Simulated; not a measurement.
A nudged elastic band was laid between two geometries of CH$_{7}$BO (10 atoms, charge 0, multiplicity 1).

Computed with RKS PBE-D4/6-31G* in the program.

```json
{
 "movable images": "7",
 "climbing image": "yes",
 "spring": "5.0 eV/Å²",
 "optimiser": "quadratic models (default)",
 "start path": "through a guess of the saddle point",
 "force threshold": "0.05 eV/Å",
 "iteration limit": "60",
 "end points": "relaxed"
}
```

First end point:

```xyz
10
Properties=species:S:1:pos:R:3
B -0.150 -0.027 0.175
H -0.384 0.275 1.338
H 0.937 0.340 -0.231
C -1.380 0.059 -0.842
H -2.311 -0.424 -0.481
H -1.637 1.126 -0.987
H -1.155 -0.348 -1.845
O 0.152 -1.750 0.325
H -0.694 -2.118 0.660
H 0.781 -1.820 1.076
```

Last end point:

```xyz
10
Properties=species:S:1:pos:R:3
B 0.010 -0.431 -0.783
H 0.054 -0.751 3.235
H 0.996 0.130 -1.201
C -1.447 0.053 -1.145
H -2.266 -0.536 -0.689
H -1.581 1.110 -0.848
H -1.589 0.037 -2.242
O 0.276 -1.512 0.017
H -0.556 -1.929 0.324
H 0.263 -0.860 2.522
```

Task: What changes between the two ends?

Result: Bonds broken: B1–H2, O8–H10. Bonds formed: H2–H10. CH7BO becomes CH5BO + H2.

Task: What energy profile does the band end with?

Result: The run converged. The highest image is number 3 of 0 to 8, 17.2 kcal/mol above the first end and 38.8 kcal/mol above the last; the last end lies 21.6 kcal/mol below the first. The profile has 3 maxima (images 1, 3, 7) with wells between them (images 2, 5): this band takes more than one step, which may be the mechanism or a detour left from its start path. Neighbouring images differ by up to 1.6 eV, so the band resolves the path poorly. A vibrational analysis at the climbing image gives one clearly imaginary mode, 1174i cm⁻¹: a first-order saddle point. The orbitals stay closed-shell, which can raise the energy where a bond breaks towards radicals; this wasn't checked here.

| image | path coordinate (Å) | energy (kcal/mol) | B1–H2 (Å) | O8–H10 (Å) | H2–H10 (Å) |
| --- | --- | --- | --- | --- | --- |
| 0 | 0.00 | 0.0 | 1.22 | 0.98 | 2.41 |
| 1 | 2.45 | 0.8 | 1.22 | 0.99 | 2.42 |
| 2 | 4.90 | 0.6 | 1.21 | 0.98 | 2.96 |
| 3 | 7.35 | 17.2 | 1.36 | 1.29 | 1.03 |
| 4 | 8.77 | -19.2 | 2.69 | 2.42 | 0.75 |
| 5 | 10.20 | -21.5 | 3.77 | 2.65 | 0.75 |
| 6 | 11.62 | -21.2 | 4.05 | 2.58 | 0.75 |
| 7 | 13.04 | -21.0 | 3.90 | 2.65 | 0.75 |
| 8 | 14.46 | -21.6 | 4.03 | 2.59 | 0.75 |

Task: What is the geometry of the highest image?

Result: 
```xyz
10
Properties=species:S:1:pos:R:3:forces:R:3
B 0.041 -0.459 -0.119 0.00 -0.01 0.00
H 0.263 0.374 0.935 0.00 0.00 0.00
H 1.091 -0.483 -0.710 0.00 0.00 0.00
C -1.310 -0.035 -0.835 0.00 0.00 0.00
H -1.540 -0.746 -1.651 0.00 0.00 0.00
H -2.190 -0.006 -0.163 0.00 0.00 0.00
H -1.225 0.963 -1.300 0.00 0.00 0.00
O -0.069 -1.773 0.807 -0.01 0.00 0.00
H -1.028 -1.932 0.943 0.00 0.00 0.00
H 0.128 -0.590 1.282 0.00 0.01 0.00
```

Time of the run: 5.1 min on 1 thread of Arm Neoverse V2, on a shared host, peak memory 0.1 GiB.
